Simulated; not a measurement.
Worked example: the step energy

An elementary step of C$_{2}$H$_{6}$FS (charge -1), singlet ([C₂H₅F ([CH3][CH2][F]) + HS]⁻ → [C₂H₄ ([CH2][CH2]) + HF + HS]⁻; F–C, C–H, S–H broken or loosened, F–H, H–S formed or tightened). “Start” and “end” are the PBE0-D4/def2-TZVPD structures reached by relaxing down either side of its saddle point, with the molecules still in contact.

Basis: def2-TZVPPD and def2-QZVPPD; cores frozen in the correlated methods.

Energies in eV:

| quantity | end | start |
| --- | --- | --- |
| Hartree–Fock, triple zeta (X = 3) | -15681.99190 | -15682.11140 |
| Hartree–Fock, quadruple zeta (X = 4) | -15682.48508 | -15682.60633 |
| MP2 correlation, X = 3 | -22.28391 | -22.05043 |
| MP2 correlation, X = 4 | -23.93582 | -23.69773 |
| CCSD(T) correlation, X = 3 | -24.35171 | -24.13378 |

Task: Work out the step energy at the basis limit: extrapolate Hartree–Fock as E(X) = E∞ + A exp(−7.88 √X) and the MP2 correlation as E(X) = E∞ + B X^−2.97 (the exponents that Neese and Valeev fitted for def2-TZVPP and QZVPP, reused here for the diffuse sets), then add CCSD(T) − MP2 in triple zeta.

Result: Each step is linear, so take the differences first (end − start): Hartree–Fock 0.11950 (X = 3) and 0.12125 (X = 4); MP2 correlation -0.23348 and -0.23809; CCSD(T) correlation -0.21793.
Two points give E∞ = E(4) + w [E(4) − E(3)], with w = 1/(exp(7.88 (2 − √3)) − 1) = 0.1377 for Hartree–Fock and w = 1/((4/3)^2.97 − 1) = 0.7407 for the correlation.
Hartree–Fock: 0.12125 + 0.1377 × 0.00175 = 0.1215 eV.
MP2 correlation: -0.23809 + 0.7407 × (-0.00461) = -0.2415 eV.
CCSD(T) − MP2: -0.21793 − (-0.23348) = 0.0155 eV.
Sum: 0.1215 + (-0.2415) + 0.0155 = -0.1045 eV, or -2.41 kcal/mol. Plain CCSD(T) in triple zeta gives -0.0984 eV, so the larger basis shifts the result by -0.0061 eV.

T1 diagnostic: at most 0.016.

Labels in which every atom is bracketed show which atoms are joined, not bond orders.

For scale, one of the runs: CCSD(T)/def2-TZVPPD, 267 basis functions, launched by `dft run in.yaml --threads 4 --pin off --events-out ev --progress --plain --max-ram 9574MiB`. Hardware: 4 CPU threads of a Oxide Virtual Turin-like, shared host. Wall time 2.1 min; peak host memory 6.8 GiB.
